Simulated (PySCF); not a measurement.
Can point charges reproduce the dipole moment of `[S]=[Zn]`?

Coordinates (PBE0-D3(BJ)/def2-TZVP, Å) and charges (e) from the PBE0/pcSseg-2 density (PySCF):

```json
{"atom": "S1", "x": "-0.940", "y": "-0.395", "z": "0.102", "Mulliken": "-0.5553", "IAO": "-1.0506", "Hirshfeld": "-0.4446", "ESP-fitted": "-0.6527"}
{"atom": "Zn2", "x": "0.957", "y": "0.366", "z": "-0.114", "Mulliken": "+0.5553", "IAO": "+1.0506", "Hirshfeld": "+0.4446", "ESP-fitted": "+0.6527"}
```

Task: Compute μ = Σ q r for each scheme (1 e·Å = 4.803 D) and compare with the dipole of the full density.

Result: The full density gives (5.63, 2.26, -0.64) D, 6.10 D in size; dipole vectors point from the negative to the positive end.

```tsv
scheme	μx	μy	μz	size (D)	share of the full size (%)	angle to the full dipole (°)
Mulliken	5.06	2.03	-0.58	5.48	90	0
IAO	9.57	3.84	-1.09	10.37	170	0
Hirshfeld	4.05	1.63	-0.46	4.39	72	0
ESP-fitted	5.95	2.39	-0.68	6.45	106	0
```

Task: Which set comes closest?

Result: Length of the difference vector: ESP-fitted 0.35 D, Mulliken 0.61 D, Hirshfeld 1.71 D, IAO 4.28 D. Closest: ESP-fitted. The schemes that divide the density aren't constrained to reproduce the dipole.

Task: What is left for the Hirshfeld atoms' own dipoles?

Result: The Hirshfeld atoms' densities add up to the full density, so μ = Σ q r + Σ (atomic dipoles). The atomic dipoles sum to (5.63, 2.26, -0.64) − (4.05, 1.63, -0.46) = (1.58, 0.63, -0.18) D, 1.71 D in size.

Task: Give the size of the full dipole in other units.

Result: 6.10 D = 2.399 au = 1.269 e·Å = 20.34 × 10⁻³⁰ C·m.

Isolated species at its PBE0-D3(BJ)/def2-TZVP geometry, gas phase.

The PBE0/pcSseg-2 NMR shielding run behind this (2 atoms in its input) took 3 s of wall time on one thread of AMD EPYC 9R45, with a peak memory of 0.43 GiB. The host was shared, so the time is rough.
